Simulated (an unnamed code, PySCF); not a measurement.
Gas-phase enthalpy of formation at 298 K, by the atomisation route, of C=C/C=C\C (SMILES; C5H8). Structures are relaxed separately at B3LYP-D3(BJ)/def2-TZVP in the unnamed code, one conformer each, not searched for the lowest. Cores are frozen in the correlated levels unless marked. Open shells are spin-unrestricted. Spin-orbit coupling is left out. No relativistic terms. Basis-set limits of correlation are two-point, X^-3; Hartree-Fock from the larger set. [CCSD(T)-MP2]/basis is that difference in the basis named. Unstable Hartree-Fock reference: C=C/C=C\C. Thermal terms are rigid-rotor harmonic-oscillator values from B3LYP-D3(BJ) frequencies (PySCF) at 298.15 K and 1 atm. 1 Eh = 627.5095 kcal/mol.

```tsv
species	count	E, RI-MP2/CBS(cc-pVTZ,cc-pVQZ)+[CCSD(T)-MP2]/cc-pVTZ (unnamed code) (Eh)	E, PBE/def2-TZVPD (unnamed code) (Eh)	measured ΔHf at 0 K (kcal/mol)	H(298) - H(0) of the element (kcal/mol)
C=C/C=C\C	1	-195.03787	-195.10373	-	-
C atom	5	-37.79136	-37.79605	169.98	0.25
H atom	8	-0.49995	-0.49962	51.63	1.01
```

Molecule: zero-point energy 71.08, H(298) - H(0) 4.41 kcal/mol. The route leaves out scalar relativity and anharmonic zero-point terms, the atoms' spin-orbit terms, and in the frozen-core level the core correlation. Atomic data: G2/97 table in ASE.

Measured: 19.5 kcal/mol (CRC Handbook, as tabulated in the package chemicals). This is an older compilation, not checked against later work.

**Question.** Work out De, D0 and ΔHf at 0 and 298 K at both levels, and their errors against the measured value.

**Answer.** 
The atoms' values sum to 1262.94 (0 K) and 9.33 (thermal), in kcal/mol.
- RI-MP2/CBS(cc-pVTZ,cc-pVQZ)+[CCSD(T)-MP2]/cc-pVTZ: De = 1306.14; D0 = 1306.14 - 71.08 = 1235.06; ΔHf(0 K) = 1262.94 - 1235.06 = 27.88; ΔHf(298 K) = 27.88 + 4.41 - 9.33 = 22.96; error +3.5.
- PBE/def2-TZVPD: De = 1334.41; D0 = 1334.41 - 71.08 = 1263.33; ΔHf(0 K) = 1262.94 - 1263.33 = -0.39; ΔHf(298 K) = -0.39 + 4.41 - 9.33 = -5.31; error -24.8.
